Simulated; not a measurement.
# SiF− (triplet): inputs that go wrong

2 inputs are run for SiF− (triplet) as typed; the log has to tell whether the result can be used and what must change.

Program: an electronic-structure code, Gaussian basis. Level of theory: the settings change from run to run. These are calculated values, not measurements.

13 further runs of the same task are left out: 5 for a known fault of the program, 2 that didn't finish, 6 set aside as unsound or not needed. Runs told in other sessions of the task aren't counted.

## (1) The system

The geometry is a PBE0/def2-TZVPD stationary point (not a proven minimum) of the parent state, kept for this charge and spin.

2 atoms, charge -1, spin multiplicity 3.

Atoms are counted from 1 here; the program's logs count them from 0.

Bond lengths: Si1–F2 1.692 Å.

## (2) Try 1

Input file in.yaml:

```yaml
crystal:
  periodic: [false, false, false]
  atoms:
    - {symbol: Si, position_ang: [0.000000, 0.000000, 0.000000]}
    - {symbol: F, position_ang: [0.000000, 0.000000, 1.691600]}
basis:
  gaussian: {orbitals: aug-cc-pVDZ, fitting: {mean_field: def2-universal-jkfit}}
total_charge: -1
magnetization: {spin_polarized: false, initial_magnetization: 2}
correlation: {method: fic_mrcisd_q, electrons: outside_noble_gas, active_space: {window: {electrons: 4, orbitals: 4}, states: [{multiplicity: 3, weights: [1, 1]}], root: 2}}
```

Command:

```bash
> dft run in.yaml --threads 1 --pin off --events-out ev --progress --plain --max-ram 2393MiB
```

Log:

```text
Error: the active space averages no state 2, counted from zero
```

It took 0.03 s on 1 thread of Arm Neoverse V1, shared host.

What is wrong: The run was refused. The root asked for lies beyond the states averaged. To mend it, average more states or name a lower root.

## (3) Try 2

Input file in.yaml:

```yaml
crystal:
  periodic: [false, false, false]
  atoms:
    - {symbol: Si, position_ang: [0.000000, 0.000000, 0.000000]}
    - {symbol: F, position_ang: [0.000000, 0.000000, 1.691600]}
basis:
  gaussian: {orbitals: 6-31G}
total_charge: -1
magnetization: {spin_polarized: false, initial_magnetization: 2}
correlation: {method: mp2, electrons: outside_noble_gas}
accuracy: high
symmetry: c1
output: {forces: true}
```

Launched as before.

Log:

```text
Error: YAML parse error: error: line 12 column 1: unknown field `symmetry`, expected one of crystal, accuracy, basis, kpoints, hamiltonian, magnetization, projection, total_charge, correlation, batch, efield, external_charges, scf, relax, neb, saddle, md, ramp, phonons, dielectric, real_time, elastic, magnetic_configurations, gw, evaluate, workflow, output, checkpoint, execution
  --> <input>:12:1
   |
10 | correlation: {method: mp2, electrons: outside_noble_gas}
11 | accuracy: high
12 | symmetry: c1
   | ^ unknown field `symmetry`, expected one of crystal, accuracy, basis, kpoints, hamiltonian, magnetization, projection, total_charge, correlation, batch, efield, external_charges, scf, relax, neb, saddle, md, ramp, phonons, dielectric, real_time, elastic, magnetic_configurations, gw, evaluate, workflow, output, checkpoint, execution
13 | output: {forces: true}
   |
```

Run time: 0.03 s. Hardware: 1 thread of Arm Neoverse V1, shared host.

What is wrong: The run was refused. The input holds a key that the program doesn't read here. Fix: remove it or spell it as the reference does.

## (4) Summary

```tsv
try	level	ended	cause	time
1	MRCISD+Q(4,4)/aug-cc-pVDZ	refused	the root asked for lies beyond the states averaged	0.03 s
2	MP2 on ROHF/6-31G	refused	the input holds a key that the program doesn't read here	0.03 s
```

2 refused.
